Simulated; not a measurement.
# C2H4FNO: rotation by 120° about the C2–N3 bond

Aim: the minimum-energy path and barrier of the rotation by 120° about the C2–N3 bond. The ends are relaxed first, then joined by a nudged elastic band. SMILES of the start: OCN=CF.

Method: RKS PBE/cc-pVDZ.

## 1. Starting point

Bond lengths: O1–C2 1.410 Å, C2–N3 1.436 Å, N3–C4 1.276 Å, C4–F5 1.410 Å, O1–H6 0.958 Å, C2–H7 1.071 Å, C2–H8 1.070 Å, C4–H9 1.019 Å. Angles: O1–C2–N3 111.2°, O1–C2–H7 109.9°, O1–C2–H8 105.8°, N3–C2–H7 109.1°, N3–C2–H8 109.5°, H7–C2–H8 111.4°, C2–O1–H6 104.9°, C2–N3–C4 118.1°, N3–C4–F5 115.3°, N3–C4–H9 125.4°, F5–C4–H9 119.1°.

Coordinates:

```xyz
9

O    -0.4177    0.5999    1.8821
C    -0.5179    0.0300    0.5959
N     0.6751    0.2621   -0.1697
C     0.7626   -0.2766   -1.3234
F    -0.3795   -0.9877   -1.7456
H     0.4123    1.0781    1.8761
H    -1.3548    0.4500    0.0756
H    -0.6429   -1.0206    0.7525
H     1.5514   -0.1816   -1.9608
```

## 2. End point A

input.yaml

```yaml
crystal:
  periodic: [false, false, false]
  atoms:
    - { symbol: O, position_ang: [-0.4177, 0.5999, 1.8821] }
    - { symbol: C, position_ang: [-0.5179, 0.03, 0.5959] }
    - { symbol: "N", position_ang: [0.6751, 0.2621, -0.1697] }
    - { symbol: C, position_ang: [0.7626, -0.2766, -1.3234] }
    - { symbol: F, position_ang: [-0.3795, -0.9877, -1.7456] }
    - { symbol: H, position_ang: [0.4123, 1.0781, 1.8761] }
    - { symbol: H, position_ang: [-1.3548, 0.45, 0.0756] }
    - { symbol: H, position_ang: [-0.6429, -1.0206, 0.7525] }
    - { symbol: H, position_ang: [1.5514, -0.1816, -1.9608] }
basis:
  gaussian: { orbitals: cc-pVDZ }
hamiltonian:
  xc: pbe
relax:
  f_tol: 0.015
  max_steps: 40
```

On the command line:

```console
$ dft run input.yaml --threads 1 --pin off --max-ram 2048MiB --backend cpu --events-out ev --progress --plain --runs-dir out
```

Output (excerpt; [...] marks lines left out):

```text
Warning: RAYON_NUM_THREADS=1 ignored (pool sized by the plan → 1); use --threads N
[...]
Functional definition: PBE
[...]
1061 factors; their error is unknown
[...]
mean field -8383.01125838 eV, -308.0699815362 hartree, gradient 1.5e-5 eV, S^2 0.000000; 0 other end points of the search recorded, 0 dependent functions left out
[...]
reference -8383.01128505 eV, -308.0699825165 hartree; 20, 20 occupied and 70, 70 virtual orbitals, 1061 factors
relax step   1: F+E_penalty+E_count = -8383.01125838 eV  Δ(F+E_penalty+E_count) = +0.000e0 eV  max|allowed force component| = 4.590e0 eV/Å  Δτ_max = 0.0000 Å  (29 SCF iters, accepted)
[...]
relax step   9: F+E_penalty+E_count = -8383.45295920 eV  Δ(F+E_penalty+E_count) = -1.017e-2 eV  max|allowed force component| = 1.500e-1 eV/Å  Δτ_max = 0.0769 Å  (31 SCF iters, accepted)
[...]
relax step  10: F+E_penalty+E_count = -8383.45264330 eV  Δ(F+E_penalty+E_count) = +3.159e-4 eV  max|allowed force component| = 2.416e-1 eV/Å  Δτ_max = 0.0612 Å  (30 SCF iters, rejected (line search))
[...]
relax step  11: F+E_penalty+E_count = -8383.45552458 eV  Δ(F+E_penalty+E_count) = -2.565e-3 eV  max|allowed force component| = 1.094e-1 eV/Å  Δτ_max = 0.0295 Å  (31 SCF iters, accepted)
[...]
1061 factors; their error is unknown
[...]
mean field -8383.45733481 eV, -308.0863745427 hartree, gradient 2.5e-5 eV, S^2 0.000000; 0 other end points of the search recorded, 0 dependent functions left out
[...]
```

## 3. The log goes on: end point A relaxed

The log, continued (excerpt; [...] marks lines left out):

```text
reference -8383.45736152 eV, -308.0863755244 hartree; 20, 20 occupied and 70, 70 virtual orbitals, 1061 factors
relax step  12: F+E_penalty+E_count = -8383.45733481 eV  Δ(F+E_penalty+E_count) = -1.810e-3 eV  max|allowed force component| = 9.887e-2 eV/Å  Δτ_max = 0.0500 Å  (31 SCF iters, accepted)
[...]
Atom 5 at     0.255639     1.231195     1.947003 Å, force     0.000703     0.001754    -0.001093 eV/Å
Atom 6 at    -1.375730     0.706829     0.267850 Å, force     0.000304    -0.000718     0.000515 eV/Å
Atom 7 at    -0.856271    -0.985676     0.605195 Å, force     0.000491     0.001731    -0.001302 eV/Å
Atom 8 at     1.559861    -0.166502    -2.051825 Å, force    -0.000678    -0.000543    -0.000090 eV/Å
Dipole moment:     0.057673     0.170693    -0.254426 e Å
```

It took 57 s on 1 thread of Arm Neoverse V1, shared host; peak memory 0.14 GiB.

Relaxation path:

| step | energy from step 1 (eV) | largest force component (eV/Å) |
| --- | --- | --- |
| 1 | 0.0000 | 4.5901 |
| 2 | -0.3075 | 1.4831 |
| 3 | -0.3504 | 1.0556 |
| 4 | -0.3670 | 0.5557 |
| 5 | -0.3715 | 1.7992 |
| 6 | -0.4195 | 0.2632 |
| 7 | -0.4315 | 0.4438 |
| 8x | -0.1153 | 3.8584 |
| 9 | -0.4417 | 0.1500 |
| 10x | -0.4414 | 0.2416 |
| 11 | -0.4443 | 0.1094 |
| 12 | -0.4461 | 0.0989 |
| 13 | -0.4469 | 0.1443 |
| 14 | -0.4476 | 0.0230 |
| 15 | -0.4478 | 0.0158 |
| 16x | -0.4478 | 0.0308 |
| 17 | -0.4479 | 0.0085 |
| 18x | -0.4478 | 0.0331 |
| 19 | -0.4479 | 0.0041 |

Step 1 is the start. 4 steps were tried and not accepted (marked x).

After: Bond lengths: O1–C2 1.407 Å, C2–N3 1.462 Å, N3–C4 1.259 Å, C4–F5 1.370 Å, O1–H6 0.979 Å, C2–H7 1.120 Å, C2–H8 1.111 Å, C4–H9 1.104 Å. Angles: O1–C2–N3 110.6°, O1–C2–H7 112.7°, O1–C2–H8 106.4°, N3–C2–H7 106.7°, N3–C2–H8 112.7°, H7–C2–H8 107.7°, C2–O1–H6 105.6°, C2–N3–C4 120.6°, N3–C4–F5 124.9°, N3–C4–H9 124.2°, F5–C4–H9 111.0°.

## 4. Relaxing end B

The second end starts from a geometry with the move made by hand.

input.yaml

```yaml
crystal:
  periodic: [false, false, false]
  atoms:
    - { symbol: O, position_ang: [-0.4177, 0.5999, 1.8821] }
    - { symbol: C, position_ang: [-0.5179, 0.03, 0.5959] }
    - { symbol: "N", position_ang: [0.6751, 0.2621, -0.1697] }
    - { symbol: C, position_ang: [0.96942, 1.46644, -0.4727] }
    - { symbol: F, position_ang: [0.10861, 2.44964, 0.05707] }
    - { symbol: H, position_ang: [0.4123, 1.0781, 1.8761] }
    - { symbol: H, position_ang: [-1.3548, 0.45, 0.0756] }
    - { symbol: H, position_ang: [-0.6429, -1.0206, 0.7525] }
    - { symbol: H, position_ang: [1.78822, 1.75816, -1.00371] }
basis:
  gaussian: { orbitals: cc-pVDZ }
hamiltonian:
  xc: pbe
relax:
  f_tol: 0.015
  max_steps: 40
```

On the command line:

```console
$ dft run input.yaml --threads 1 --pin off --max-ram 2048MiB --backend cpu --events-out ev --progress --plain --runs-dir out
```

Output:

```text
Warning: RAYON_NUM_THREADS=1 ignored (pool sized by the plan → 1); use --threads N
The last accepted step is kept in <dir> (removed where the run ends without a failure and the disk answers)
Engine: dft, aarch64-unknown-linux-gnu
[... 1 set-up line as earlier in the session ...]
  parameter kappa = 0.804
  parameter beta = 0.06672455060314922
  exchange = pbe_x(kappa = kappa, mu = beta*pi^2/3)
  correlation = pbe_c(beta = beta)
1061 factors; their error is unknown
mean field evaluation 1: about -8375.5963 eV, gradient 5.9e1 eV
mean field evaluation 2: about -8349.0348 eV, gradient 1.2e2 eV
mean field evaluation 4: about -8382.5828 eV, gradient 1.1e1 eV
mean field evaluation 8: about -8382.7932 eV, gradient 9.0e-2 eV
mean field evaluation 16: about -8382.7393 eV, gradient 1.6e-4 eV
mean field -8382.73933560 eV, -308.0599885584 hartree, gradient 1.3e-5 eV, S^2 0.000000; 0 other end points of the search recorded, 0 dependent functions left out
the calculation of the forces begins
reference -8382.73936178 eV, -308.0599895208 hartree; 20, 20 occupied and 70, 70 virtual orbitals, 1061 factors
relax step   1: F+E_penalty+E_count = -8382.73933560 eV  Δ(F+E_penalty+E_count) = +0.000e0 eV  max|allowed force component| = 4.554e0 eV/Å  Δτ_max = 0.0000 Å  (29 SCF iters, accepted)
these checks for a lower state are left out or cut short: starts, cluster_reference, orbital_swaps, neighbouring_geometries, increment
1061 factors; their error is unknown
mean field -8383.11488502 eV, -308.0737897452 hartree, gradient 1.0e-5 eV, S^2 0.000000; 0 other end points of the search recorded, 0 dependent functions left out
the calculation of the forces begins
reference -8383.11491144 eV, -308.0737907160 hartree; 20, 20 occupied and 70, 70 virtual orbitals, 1061 factors
relax step   2: F+E_penalty+E_count = -8383.11488502 eV  Δ(F+E_penalty+E_count) = -3.755e-1 eV  max|allowed force component| = 2.040e0 eV/Å  Δτ_max = 0.1443 Å  (31 SCF iters, accepted)
these checks for a lower state are left out or cut short: starts, cluster_reference, orbital_swaps, neighbouring_geometries, increment
1061 factors; their error is unknown
mean field evaluation 32: about -8383.1190 eV, gradient 8.9e-6 eV
mean field -8383.11901124 eV, -308.0739413808 hartree, gradient 8.9e-6 eV, S^2 0.000000; 0 other end points of the search recorded, 0 dependent functions left out
the calculation of the forces begins
reference -8383.11903767 eV, -308.0739423523 hartree; 20, 20 occupied and 70, 70 virtual orbitals, 1061 factors
relax step   3: F+E_penalty+E_count = -8383.11901124 eV  Δ(F+E_penalty+E_count) = -4.126e-3 eV  max|allowed force component| = 1.120e0 eV/Å  Δτ_max = 0.1661 Å  (38 SCF iters, accepted)
these checks for a lower state are left out or cut short: starts, cluster_reference, orbital_swaps, neighbouring_geometries, increment
1061 factors; their error is unknown
mean field -8383.26455146 eV, -308.0792898855 hartree, gradient 8.0e-6 eV, S^2 0.000000; 0 other end points of the search recorded, 0 dependent functions left out
the calculation of the forces begins
reference -8383.26457792 eV, -308.0792908576 hartree; 20, 20 occupied and 70, 70 virtual orbitals, 1061 factors
relax step   4: F+E_penalty+E_count = -8383.26455146 eV  Δ(F+E_penalty+E_count) = -1.455e-1 eV  max|allowed force component| = 4.667e-1 eV/Å  Δτ_max = 0.1786 Å  (38 SCF iters, accepted)
these checks for a lower state are left out or cut short: starts, cluster_reference, orbital_swaps, neighbouring_geometries, increment
1061 factors; their error is unknown
mean field -8383.30788627 eV, -308.0808824102 hartree, gradient 1.1e-5 eV, S^2 0.000000; 0 other end points of the search recorded, 0 dependent functions left out
the calculation of the forces begins
reference -8383.30791265 eV, -308.0808833798 hartree; 20, 20 occupied and 70, 70 virtual orbitals, 1061 factors
relax step   5: F+E_penalty+E_count = -8383.30788627 eV  Δ(F+E_penalty+E_count) = -4.333e-2 eV  max|allowed force component| = 5.475e-1 eV/Å  Δτ_max = 0.1005 Å  (30 SCF iters, accepted)
these checks for a lower state are left out or cut short: starts, cluster_reference, orbital_swaps, neighbouring_geometries, increment
1061 factors; their error is unknown
mean field -8383.30970289 eV, -308.0809491699 hartree, gradient 8.3e-6 eV, S^2 0.000000; 0 other end points of the search recorded, 0 dependent functions left out
the calculation of the forces begins
reference -8383.30972989 eV, -308.0809501621 hartree; 20, 20 occupied and 70, 70 virtual orbitals, 1061 factors
relax step   6: F+E_penalty+E_count = -8383.30970289 eV  Δ(F+E_penalty+E_count) = -1.817e-3 eV  max|allowed force component| = 2.166e0 eV/Å  Δτ_max = 0.1921 Å  (37 SCF iters, accepted)
these checks for a lower state are left out or cut short: starts, cluster_reference, orbital_swaps, neighbouring_geometries, increment
1061 factors; their error is unknown
mean field evaluation 64: about -8383.3974 eV, gradient 2.6e-5 eV
mean field -8383.39737921 eV, -308.0841712150 hartree, gradient 2.6e-5 eV, S^2 0.000000; 0 other end points of the search recorded, 0 dependent functions left out
the calculation of the forces begins
reference -8383.39740633 eV, -308.0841722119 hartree; 20, 20 occupied and 70, 70 virtual orbitals, 1061 factors
relax step   7: F+E_penalty+E_count = -8383.39737921 eV  Δ(F+E_penalty+E_count) = -8.768e-2 eV  max|allowed force component| = 1.853e0 eV/Å  Δτ_max = 0.2000 Å  (36 SCF iters, accepted)
these checks for a lower state are left out or cut short: starts, cluster_reference, orbital_swaps, neighbouring_geometries, increment
1061 factors; their error is unknown
mean field -8383.38888402 eV, -308.0838590227 hartree, gradient 1.0e-5 eV, S^2 0.000000; 0 other end points of the search recorded, 0 dependent functions left out
the calculation of the forces begins
reference -8383.38891170 eV, -308.0838600400 hartree; 20, 20 occupied and 70, 70 virtual orbitals, 1061 factors
relax step   8: F+E_penalty+E_count = -8383.38888402 eV  Δ(F+E_penalty+E_count) = +8.495e-3 eV  max|allowed force component| = 1.407e0 eV/Å  Δτ_max = 0.0934 Å  (29 SCF iters, rejected (line search))
these checks for a lower state are left out or cut short: starts, cluster_reference, orbital_swaps, neighbouring_geometries, increment
1061 factors; their error is unknown
mean field -8383.44401518 eV, -308.0858850556 hartree, gradient 2.6e-5 eV, S^2 0.000000; 0 other end points of the search recorded, 0 dependent functions left out
the calculation of the forces begins
reference -8383.44404267 eV, -308.0858860657 hartree; 20, 20 occupied and 70, 70 virtual orbitals, 1061 factors
relax step   9: F+E_penalty+E_count = -8383.44401518 eV  Δ(F+E_penalty+E_count) = -4.664e-2 eV  max|allowed force component| = 1.790e-1 eV/Å  Δτ_max = 0.0460 Å  (31 SCF iters, accepted)
these checks for a lower state are left out or cut short: starts, cluster_reference, orbital_swaps, neighbouring_geometries, increment
1061 factors; their error is unknown
mean field -8383.45618104 eV, -308.0863321425 hartree, gradient 1.2e-5 eV, S^2 0.000000; 0 other end points of the search recorded, 0 dependent functions left out
the calculation of the forces begins
reference -8383.45620850 eV, -308.0863331515 hartree; 20, 20 occupied and 70, 70 virtual orbitals, 1061 factors
relax step  10: F+E_penalty+E_count = -8383.45618104 eV  Δ(F+E_penalty+E_count) = -1.217e-2 eV  max|allowed force component| = 7.122e-2 eV/Å  Δτ_max = 0.0992 Å  (31 SCF iters, accepted)
these checks for a lower state are left out or cut short: starts, cluster_reference, orbital_swaps, neighbouring_geometries, increment
1061 factors; their error is unknown
mean field -8383.45900382 eV, -308.0864358777 hartree, gradient 1.5e-5 eV, S^2 0.000000; 0 other end points of the search recorded, 0 dependent functions left out
the calculation of the forces begins
reference -8383.45903103 eV, -308.0864368778 hartree; 20, 20 occupied and 70, 70 virtual orbitals, 1061 factors
relax step  11: F+E_penalty+E_count = -8383.45900382 eV  Δ(F+E_penalty+E_count) = -2.823e-3 eV  max|allowed force component| = 2.853e-1 eV/Å  Δτ_max = 0.1485 Å  (30 SCF iters, accepted)
these checks for a lower state are left out or cut short: starts, cluster_reference, orbital_swaps, neighbouring_geometries, increment
1061 factors; their error is unknown
mean field evaluation 96: about -8383.4612 eV, gradient 8.8e-5 eV
mean field -8383.46122628 eV, -308.0865175516 hartree, gradient 8.2e-6 eV, S^2 0.000000; 0 other end points of the search recorded, 0 dependent functions left out
the calculation of the forces begins
reference -8383.46125349 eV, -308.0865185517 hartree; 20, 20 occupied and 70, 70 virtual orbitals, 1061 factors
relax step  12: F+E_penalty+E_count = -8383.46122628 eV  Δ(F+E_penalty+E_count) = -2.222e-3 eV  max|allowed force component| = 1.835e-1 eV/Å  Δτ_max = 0.0228 Å  (31 SCF iters, accepted)
these checks for a lower state are left out or cut short: starts, cluster_reference, orbital_swaps, neighbouring_geometries, increment
1061 factors; their error is unknown
mean field -8383.46089755 eV, -308.0865054712 hartree, gradient 1.3e-5 eV, S^2 0.000000; 0 other end points of the search recorded, 0 dependent functions left out
the calculation of the forces begins
reference -8383.46092466 eV, -308.0865064672 hartree; 20, 20 occupied and 70, 70 virtual orbitals, 1061 factors
relax step  13: F+E_penalty+E_count = -8383.46089755 eV  Δ(F+E_penalty+E_count) = +3.287e-4 eV  max|allowed force component| = 1.390e-1 eV/Å  Δτ_max = 0.1113 Å  (31 SCF iters, rejected (line search))
these checks for a lower state are left out or cut short: starts, cluster_reference, orbital_swaps, neighbouring_geometries, increment
1061 factors; their error is unknown
mean field -8383.46522986 eV, -308.0866646806 hartree, gradient 2.5e-5 eV, S^2 0.000000; 0 other end points of the search recorded, 0 dependent functions left out
the calculation of the forces begins
reference -8383.46525701 eV, -308.0866656784 hartree; 20, 20 occupied and 70, 70 virtual orbitals, 1061 factors
relax step  14: F+E_penalty+E_count = -8383.46522986 eV  Δ(F+E_penalty+E_count) = -4.004e-3 eV  max|allowed force component| = 2.977e-2 eV/Å  Δτ_max = 0.0432 Å  (29 SCF iters, accepted)
these checks for a lower state are left out or cut short: starts, cluster_reference, orbital_swaps, neighbouring_geometries, increment
1061 factors; their error is unknown
mean field -8383.46539824 eV, -308.0866708683 hartree, gradient 7.9e-6 eV, S^2 0.000000; 0 other end points of the search recorded, 0 dependent functions left out
the calculation of the forces begins
reference -8383.46542539 eV, -308.0866718660 hartree; 20, 20 occupied and 70, 70 virtual orbitals, 1061 factors
relax step  15: F+E_penalty+E_count = -8383.46539824 eV  Δ(F+E_penalty+E_count) = -1.684e-4 eV  max|allowed force component| = 2.010e-2 eV/Å  Δτ_max = 0.0142 Å  (32 SCF iters, accepted)
these checks for a lower state are left out or cut short: starts, cluster_reference, orbital_swaps, neighbouring_geometries, increment
1061 factors; their error is unknown
mean field -8383.46548081 eV, -308.0866739029 hartree, gradient 7.9e-6 eV, S^2 0.000000; 0 other end points of the search recorded, 0 dependent functions left out
the calculation of the forces begins
reference -8383.46550796 eV, -308.0866749007 hartree; 20, 20 occupied and 70, 70 virtual orbitals, 1061 factors
relax step  16: F+E_penalty+E_count = -8383.46548081 eV  Δ(F+E_penalty+E_count) = -8.258e-5 eV  max|allowed force component| = 1.219e-2 eV/Å  Δτ_max = 0.0115 Å  (32 SCF iters, accepted)
1061 factors; their error is unknown
mean field evaluation 128: about -8383.5151 eV, gradient 2.2e-1 eV
mean field -8383.46548081 eV, -308.0866739029 hartree, gradient 2.5e-5 eV, S^2 0.000000; 1 other end points of the search recorded, 0 dependent functions left out
the calculation of the forces begins
reference -8383.46550796 eV, -308.0866749007 hartree; 20, 20 occupied and 70, 70 virtual orbitals, 1061 factors
Total energy: -8383.46550796 eV, -308.0866749007 hartree
Atom 0 at    -0.310207     0.526745     1.912129 Å, force     0.003782     0.005714     0.001737 eV/Å
Atom 1 at    -0.497479    -0.031048     0.631470 Å, force    -0.004136    -0.005428    -0.012186 eV/Å
Atom 2 at     0.413101     0.361710    -0.436318 Å, force    -0.002826     0.000801     0.001856 eV/Å
Atom 3 at     1.020850     1.458990    -0.475147 Å, force     0.006693    -0.001509    -0.005805 eV/Å
Atom 4 at     0.931804     2.478505     0.464844 Å, force     0.000565     0.003446     0.000271 eV/Å
Atom 5 at    -0.326448     1.498958     1.804382 Å, force    -0.004773    -0.002742     0.005542 eV/Å
Atom 6 at    -1.524582     0.142767     0.217056 Å, force     0.002117     0.000803     0.003384 eV/Å
Atom 7 at    -0.389389    -1.127049     0.761637 Å, force     0.000407    -0.000466     0.002421 eV/Å
Atom 8 at     1.702699     1.764161    -1.286892 Å, force    -0.001827    -0.000619     0.002782 eV/Å
Dipole moment:    -0.042199     0.178877    -0.216053 e Å
```

Wall time 50 s (1 thread of Arm Neoverse V1, shared host); peak memory 0.14 GiB.

Relaxation path:

| step | energy from step 1 (eV) | largest force component (eV/Å) |
| --- | --- | --- |
| 1 | 0.0000 | 4.5543 |
| 2 | -0.3755 | 2.0400 |
| 3 | -0.3797 | 1.1204 |
| 4 | -0.5252 | 0.4667 |
| 5 | -0.5685 | 0.5475 |
| 6 | -0.5704 | 2.1655 |
| 7 | -0.6580 | 1.8534 |
| 8x | -0.6495 | 1.4074 |
| 9 | -0.7047 | 0.1790 |
| 10 | -0.7168 | 0.0712 |
| 11 | -0.7197 | 0.2853 |
| 12 | -0.7219 | 0.1835 |
| 13x | -0.7216 | 0.1390 |
| 14 | -0.7259 | 0.0298 |
| 15 | -0.7261 | 0.0201 |
| 16 | -0.7261 | 0.0122 |

Step 1 is the start. 2 steps were tried and not accepted (marked x).

After: Bond lengths: O1–C2 1.409 Å, C2–N3 1.457 Å, N3–C4 1.255 Å, C4–F5 1.390 Å, O1–H6 0.978 Å, C2–H7 1.121 Å, C2–H8 1.109 Å, C4–H9 1.103 Å. Angles: O1–C2–N3 118.4°, O1–C2–H7 113.3°, O1–C2–H8 105.8°, N3–C2–H7 105.1°, N3–C2–H8 106.9°, H7–C2–H8 106.6°, C2–O1–H6 106.9°, C2–N3–C4 124.1°, N3–C4–F5 126.1°, N3–C4–H9 124.3°, F5–C4–H9 109.5°.

(Continued in part 2 of 4.)
